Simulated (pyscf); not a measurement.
Four-centre exchange: BH₃ (SMILES B) + H₂C=O (SMILES C=O) → BH₃ (SMILES B) + H₂C=O (SMILES C=O)

Gas phase, singlet surface, charge 0. Bonds broken: B1–H2, C5–H7. Bonds formed: B1–H7, H2–C5. Single points on ωB97X-D3(BJ)/def2-SVP structures (PySCF, gas phase). MP2 and CC: frozen core, UHF for open shells. ΔMP2 is the change of the MP2 total energy from the triple- to the quadruple-zeta basis.

Transition state (Å):

```xyz
8

B     -0.7784     0.0543    -0.3147
H      0.4112    -0.3836    -0.3123
H     -0.6467     1.2546    -0.2921
H     -1.4014    -0.5959    -1.1136
C      0.0743    -0.8238     1.0238
O      0.0761    -2.0034     1.1891
H     -1.2285    -0.2251     0.8370
H      0.5864    -0.0601     1.6491
```

One imaginary mode, 395i cm⁻¹; descent along it reached the two sides named.

```json
[
 {"bond": "B1–H2", "change": "breaks", "reactant side (Å)": "1.208", "saddle": "1.268", "product side": "2.008"},
 {"bond": "C5–H7", "change": "breaks", "reactant side (Å)": "1.132", "saddle": "1.446", "product side": "2.8"},
 {"bond": "B1–H7", "change": "forms", "reactant side (Å)": "1.994", "saddle": "1.268", "product side": "1.208"},
 {"bond": "H2–C5", "change": "forms", "reactant side (Å)": "2.7", "saddle": "1.447", "product side": "1.132"}
]
```

Electronic energies relative to the separated reactants (kcal/mol):

```json
[
 {"level": "ωB97X-D3(BJ)/def2-TZVP", "barrier": "6.9", "reaction energy": "0.0", "reverse barrier": "6.9"},
 {"level": "PBE/def2-TZVP", "barrier": "-6.3", "reaction energy": "0.0", "reverse barrier": "-6.3"},
 {"level": "r²SCAN/def2-TZVP", "barrier": "-3.7", "reaction energy": "0.0", "reverse barrier": "-3.7"},
 {"level": "B3LYP-D3(BJ)/def2-TZVP", "barrier": "6.0", "reaction energy": "0.0", "reverse barrier": "6.0"},
 {"level": "PBE0-D3(BJ)/def2-TZVP", "barrier": "-1.8", "reaction energy": "0.0", "reverse barrier": "-1.8"},
 {"level": "M06-2X/def2-TZVP", "barrier": "6.4", "reaction energy": "0.0", "reverse barrier": "6.4"},
 {"level": "ωB97M-D3(BJ)/def2-TZVP", "barrier": "6.3", "reaction energy": "0.0", "reverse barrier": "6.3"},
 {"level": "HF/def2-TZVP", "barrier": "33.6", "reaction energy": "0.0", "reverse barrier": "33.6"},
 {"level": "MP2/def2-QZVPP", "barrier": "5.9", "reaction energy": "0.0", "reverse barrier": "5.9"},
 {"level": "CCSD/def2-TZVPP", "barrier": "13.5", "reaction energy": "0.0", "reverse barrier": "13.5"},
 {"level": "CCSD(T)/def2-TZVPP", "barrier": "9.3", "reaction energy": "0.0", "reverse barrier": "9.3"},
 {"level": "CCSD(T)/def2-TZVPP + ΔMP2(QZVPP)", "barrier": "8.7", "reaction energy": "0.0", "reverse barrier": "8.7"}
]
```

With CCSD(T)/def2-TZVPP + ΔMP2(QZVPP) energies and thermal terms (ideal gas, 1 atm, RRHO with modes under 100 cm⁻¹ raised to 100, one conformer, R ln 2 for chiral ones without a mode under 150 cm⁻¹), in kcal/mol:

| T (K) | ΔH‡ | ΔG‡ | ΔH | ΔG |
|---|---|---|---|---|
| 298 | 9.6 | 20.1 | 0.0 | 0.0 |
| 600 | 9.4 | 30.8 | 0.0 | 0.0 |
| 900 | 9.9 | 41.4 | 0.0 | 0.0 |
| 1200 | 10.5 | 51.8 | 0.0 | 0.0 |

Reactants and products are the same molecules, so the reaction energy is zero and both barriers are equal. At PBE, r²SCAN, PBE0-D3(BJ) this geometry lies under the separated molecules. These are single points on another level's saddle; a negative value doesn't rule out a barrier from a bound complex or adduct. The reactants may also form a dative adduct at BH₃; it and routes through it were not searched. The products may also form a dative adduct at BH₃; it and routes through it were not searched. At the saddle there is also a short B–C contact that neither side keeps. This is the saddle that the search found; another between the same sides may lie lower. The CCSD(T) − MP2 part came from the unnamed code, without density fitting, on the same reference.
